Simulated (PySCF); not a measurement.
**Vertical ionisation from total energies**

System: methyl ethyl ether (C₃H₈O), singlet, geometry from GFN2-xTB. Level: PBE/3-21G (PySCF). Sums are taken with unrounded values, so a last digit can differ.

Total energies at one geometry, open shells unrestricted:

```tsv
state	E (Eh)
charge +0, multiplicity 1	-193.01803
charge +1, multiplicity 2	-192.68432
```

The neutral's highest filled level lies at -5.02 eV.

Question: Work out the vertical ionisation energy and compare with the orbital energy.

Answer: IP = E(+1) - E(0) = 0.33371 Eh × 27.2114 eV/Eh = 9.08 eV. The orbital estimate -ε(HOMO) = 5.02 eV lies 4.07 eV below this method's own energy difference; for the exact functional the two agree, and approximate functionals with little or no exact exchange put the level too high. All are values of this method in this basis, for the states on which the SCF converged; none is measured.
